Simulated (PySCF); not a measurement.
Here is a job for PySCF.
```python
from pyscf import gto, scf, dft

mol = gto.Mole()
mol.atom = '''
    O    -0.04383216    1.02148558    0.01469068
    H    -0.96672120    1.40203158    0.00503415
    Cl    0.07749285   -0.56317154   -0.00720939
'''
mol.basis = '3-21g'
mol.charge = 1
mol.spin = 1
mol.verbose = 3
mol.build()

mf = dft.UKS(mol)
mf.xc = 'pbe'
mf.kernel()
mf.analyze()
```

**Question.** What does this run give for the total energy, HOMO energy?

**Answer.** 
```json
{
 "total_energy": "-532.6324 Eh",
 "HOMO energy": "-15.87 eV"
}
```

These values belong to the state on which the SCF converged, which isn't shown to be the lowest.
